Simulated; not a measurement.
# Rock-salt ErN

Computed with r²SCAN+rVV10 (PAW).

Run with plane-wave cutoff 500 eV, 14×14×14 k mesh, Fermi–Dirac smearing 0.05 eV, spin-polarised with parallel moments, scalar-relativistic PAW data made under PBE.

Cell (relaxed at this level):

```
CELL_PARAMETERS angstrom
      0.00000     2.40701     2.40701
      2.40701     0.00000     2.40701
      2.40701     2.40701     0.00000
ATOMIC_POSITIONS crystal
  Er 0.00000 0.00000 0.00000
  N  0.50000 0.50000 0.50000
```

```json
{
 "equilibrium_volume_per_atom": "13.95 Å³/atom",
 "lattice_constant_a": "4.814 Å"
}
```

Note: the magnetic order was assumed, not searched for or taken from measurement; the 4f shell is treated without U or exact exchange, so its levels and filling can be wrong.

Spin–orbit coupling is not included.

Computed values are for the static lattice.

The program is an electronic-structure code.
